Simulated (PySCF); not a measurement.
Species: C4H8F (charge +1).
Atom-mapped SMILES: `[CH3:1][C+:2]([CH3:3])[CH2:4][F:5]` (hydrogens: H6, H7, H8 on C1; H9, H10, H11 on C3; H12, H13 on C4)

The closed-shell SCF was solved with PySCF and density fitting under several settings on one GFN2-xTB geometry (grid level 2 and gas phase unless stated).

| settings | basis functions | SCF cycles | E (Eh) | HOMO (eV) | LUMO (eV) |
| --- | --- | --- | --- | --- | --- |
| PBE0/pcSseg-1 | 125 | 12 | -256.4458 | -15.49 | -9.02 |
| CAM-B3LYP/def2-SVPD | 167 | 12 | -256.4683 | -17.07 | -7.81 |
| KT2/6-31G*, grid level 4, damping 0.3 at the start, DIIS from the seventh cycle | 86 | 19 | -260.7866 | -13.55 | -9.75 |
| BP86/6-311+G(2d,p), energy threshold 1e-07 Eh, start guess huckel | 183 | 13 | -256.8406 | -13.87 | -9.95 |
| PBE0/6-31++G**, IEF-PCM cyclohexane, start guess huckel | 138 | 12 | -256.5419 | -13.12 | -6.40 |
| revPBE/ANO-RCC-VDZP, energy threshold 1e-07 Eh | 110 | 9 | -256.7690 | -13.69 | -9.84 |

Q: Estimate the row for these settings: PBE0/def2-SVPD, IEF-PCM chloroform, level shift 0.1 Eh.

A: 
```tsv
settings	basis functions	SCF cycles	E (Eh)	HOMO (eV)	LUMO (eV)
PBE0/def2-SVPD, IEF-PCM chloroform, level shift 0.1 Eh	167	10	-256.3807	-11.86	-4.99
```

Q: Over all rows, what range does the HOMO–LUMO gap span?

A: From 3.80 eV (KT2/6-31G*, grid level 4, damping 0.3 at the start, DIIS from the seventh cycle) to 9.26 eV (CAM-B3LYP/def2-SVPD). The functional of the narrowest has no exact exchange, that of the widest range-separated exact exchange.

Cycle counts include a coarse-grid stage where the run had one. All basis functions are spherical, in the Pople sets too. KT2 was designed for NMR shieldings or shifts; total energies of different functionals aren't comparable. ANO-RCC sets were contracted for a scalar-relativistic Hamiltonian, but ran non-relativistically here. Geometry: GFN2-xTB, one conformer.

Shape of the structure used: `[CH3:1][C+:2]([CH3:3])[CH2:4][F:5]`: C1–C2–C4–F5 -179°.

Wall time of the runs with 13 atoms in the input: PBE0/pcSseg-1 NMR shielding, 9.3 s; PBE0/6-31++G** NMR shielding, 13 s; TDDFT PBE0/def2-SVPD, 15 s; BP86/6-311+G(2d,p) indirect spin-spin coupling, 24 s; TDDFT KT2/6-31G*, 28 s; revPBE/ANO-RCC-VDZP NMR shielding, 32 s; TDDFT CAM-B3LYP/def2-SVPD, 45 s. They ran on one thread of Arm Neoverse V1 or Intel Xeon at 2.5 GHz. Each time covers all that its run computed. The hosts were shared with other jobs.
